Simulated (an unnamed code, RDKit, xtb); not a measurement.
Molecule: singlet methylene, CH2, net charge 0, singlet state. SMILES: [CH2]

Atoms: C1, H2, H3. Bonds: C1-H2, C1-H3.

Optimised bond lengths (Å) and angles (degrees) at several levels: MMFF94 with RDKit; GFN2-xTB with xtb; B3LYP-D3(BJ)/def2-TZVP with the unnamed code; PBE0/def2-TZVP with the unnamed code; wB97X-V/def2-TZVP with the unnamed code.

| coordinate | MMFF94 | GFN2-xTB | B3LYP-D3(BJ)/def2-TZVP | PBE0/def2-TZVP | wB97X-V/def2-TZVP |
|---|---|---|---|---|---|
| C1-H2 | 1.065 | (withheld) | 1.111 | 1.113 | 1.112 |
| H2-C1-H3 | 180.0 | (withheld) | 101.8 | 101.6 | 102.0 |

MMFF94 has no carbene atom type and no notion of spin state: it treats the two-coordinate carbon as an sp carbon, so its linear geometry does not describe singlet methylene.

Q: Some entries are withheld; supply them.

A: 
- C1-H2, GFN2-xTB: 1.101
- H2-C1-H3, GFN2-xTB: 106.5
